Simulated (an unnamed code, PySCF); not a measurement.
Gas-phase reaction (SMILES): Cl[Si](Cl)(Cl)Cl + 4 [H][H] (H2) -> 4 Cl (HCl) + [SiH4] (SiH4); energy of full hydrogenation.

Structures are relaxed separately at B3LYP-D3(BJ)/def2-TZVP in the unnamed code. Correlated levels leave the core frozen unless marked. Spin-orbit coupling is left out. Non-relativistic. CBS marks a two-point X^-3 extrapolation of the correlation energy; Hartree-Fock from the larger set. The bracket is a focal-point correction in the basis named. Thermal terms are rigid-rotor harmonic-oscillator values from B3LYP-D3(BJ) frequencies (unnamed code or PySCF) at 298.15 K and 1 atm. 1 Eh = 627.5095 kcal/mol.

```csv
species,"E, RI-MP2/CBS(cc-pV(T+d)Z,cc-pV(Q+d)Z)+[CCSD(T)-MP2]/cc-pV(T+d)Z (unnamed code) (Eh)","E, PBE0-D4/def2-TZVPD (unnamed code + dftd4) (Eh)",H - E (Eh),G - E (Eh)
Cl[Si](Cl)(Cl)Cl,-2128.38492,-2129.85971,0.01467,-0.02308
[H][H] (H2),-1.17529,-1.16831,0.01336,-0.00144
Cl (HCl),-460.37804,-460.66608,0.01000,-0.01120
[SiH4] (SiH4),-291.46100,-291.75741,0.03520,0.01198
```

Task: Work out ΔE and ΔH, ΔG, ΔS and the equilibrium constant at 298.15 K at the first level, then ΔH at the second.

Result: 
1. ΔE = [4×(-460.37804) + (-291.46100)] - [(-2128.38492) + 4×(-1.17529)] = 0.11292 Eh = 70.9 kcal/mol at RI-MP2/CBS(cc-pV(T+d)Z,cc-pV(Q+d)Z)+[CCSD(T)-MP2]/cc-pV(T+d)Z.
2. The terms H - E add up to 0.00709 Eh, so ΔH = (0.11292 + (0.00709))×627.5095 = 75.3 kcal/mol.
3. The terms G - E add up to -0.00398 Eh, so ΔG = 68.4 kcal/mol, and ΔS = (0.00709 - (-0.00398))×627509.5/298.15 = 23.3 cal/(mol K).
4. log10 K = -ΔG/(RT ln 10) = -50.1, with RT ln 10 = 1.3642 kcal/mol.
5. With ΔH and ΔS taken as constant, ΔG changes sign near ΔH/ΔS = 3230 K, a rough figure that leaves out heat capacities.
6. At PBE0-D4/def2-TZVPD the same steps give ΔE = 69.8 and ΔH = 74.2 kcal/mol, a shift of -1.1 from the first level.
7. Tabulated enthalpies of formation (Cl[Si](Cl)(Cl)Cl -158.4 kcal/mol, G2/97 table; [H][H] (H2) 0.0 kcal/mol, zero by definition; Cl (HCl) -22.0 kcal/mol, ATcT 1.112; [SiH4] (SiH4) 8.2 kcal/mol, G2/97 table) give ΔH = 78.6, so the errors are -3.3 and -4.4 kcal/mol; the tables hold anharmonic motion, scalar relativity, which both levels lack, and core correlation, which the frozen-core level lacks. G2/97 and CRC values are older and not checked against later work.
